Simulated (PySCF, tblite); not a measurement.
# hydrogen bromide and 3 × hydrogen fluoride

A gas-phase complex of hydrogen bromide and 3 × hydrogen fluoride; neutral, singlet. The structure comes from a short search (6 tight-binding starts) and was relaxed by PBE0-D3(BJ)/def2-SVPD; another way of binding may lie lower. Frequencies by PBE0-D3(BJ)/def2-SVPD show no clear imaginary mode.

| part | name | SMILES | atoms | charge | multiplicity |
| --- | --- | --- | --- | --- | --- |
| 1 | hydrogen bromide | Br | 1–2 | 0 | 1 |
| 2 | hydrogen fluoride | F | 3–4 | 0 | 1 |
| 3 | hydrogen fluoride | F | 5–6 | 0 | 1 |
| 4 | hydrogen fluoride | F | 7–8 | 0 | 1 |

| atom | part | x (Å) | y (Å) | z (Å) |
| --- | --- | --- | --- | --- |
| Br1 | 1 | -1.128 | 0.343 | 0.145 |
| H2 | 1 | -0.404 | -0.913 | 0.012 |
| F3 | 2 | 0.144 | -2.505 | -0.396 |
| H4 | 2 | -0.501 | -2.879 | -0.983 |
| F5 | 3 | -1.734 | -3.209 | -1.925 |
| H6 | 3 | -2.322 | -2.463 | -1.952 |
| F7 | 4 | -3.086 | -1.090 | -1.801 |
| H8 | 4 | -2.598 | -0.521 | -1.216 |

```json
{"contact": "H6···F7", "kind (by geometry)": "hydrogen bond", "distance (Å)": "1.579", "angle (°)": "168"}
{"contact": "H4···F5", "kind (by geometry)": "hydrogen bond", "distance (Å)": "1.587", "angle (°)": "168"}
{"contact": "H2···F3", "kind (by geometry)": "hydrogen bond", "distance (Å)": "1.732", "angle (°)": "166"}
{"contact": "H8···Br1", "kind (by geometry)": "hydrogen bond", "distance (Å)": "2.182", "angle (°)": "165"}
```

Interaction energies are complex less parts, with the parts frozen as they stand in it; counterpoise-corrected, in kcal/mol (PySCF).

Question: Give the interaction energy at each level run.

Answer: 
| level | interaction | superposition error removed |
| --- | --- | --- |
| wB97M-D3(BJ)/def2-TZVPD | -22.25 | -0.35 |
| PBE0-D3(BJ)/def2-TZVPD | -25.54 | -0.35 |

Question: What holds them together? Decompose the wB97M-D3(BJ)/def2-TZVPD energy: frozen parts, their antisymmetrised product, then relaxation.

Answer: electrostatic -40.4, Pauli repulsion +54.5, orbital relaxation -34.0, dispersion correction -2.6 kcal/mol, which sum to the value before the counterpoise correction; the Pauli term holds the exchange-correlation of the frozen density too. Of the attraction, 52 % is electrostatic, 44 % is orbital relaxation, 3 % is dispersion correction.

The parts were also relaxed and run alone, at the levels used for the complex: shieldings by PBE0/pcSseg-2.

Question: What does binding change?

Answer: 
```csv
property,alone,in the complex,change
F5–H6 bond (Å),0.920,0.950,+0.030
shielding of H6 (ppm),29.19,22.37,-6.82
shielding of F7 (ppm),410.9,350.4,-60.5
shielding of H4 (ppm),29.19,22.52,-6.66
shielding of F5 (ppm),410.9,384.2,-26.7
```

Question: What are the binding energy from relaxed parts (wB97M-D3(BJ)/def2-TZVPD), and ΔH and ΔG of association at 298.15 K and 1 atm?

Answer: -20.54 kcal/mol, -14.32 with zero-point energy; ΔH -17.2 and ΔG +7.9 kcal/mol, from harmonic vibrations by PBE0-D3(BJ)/def2-SVPD with low modes damped.

Shieldings and excitations lack spin-orbit coupling, which matters at and next to atoms heavier than Zn.

The 4 runs behind this took 6.4 min in all, one thread each of Arm Neoverse V2 on a shared host, launched as `OMP_NUM_THREADS=1 python cluster_run.py task.json out`.
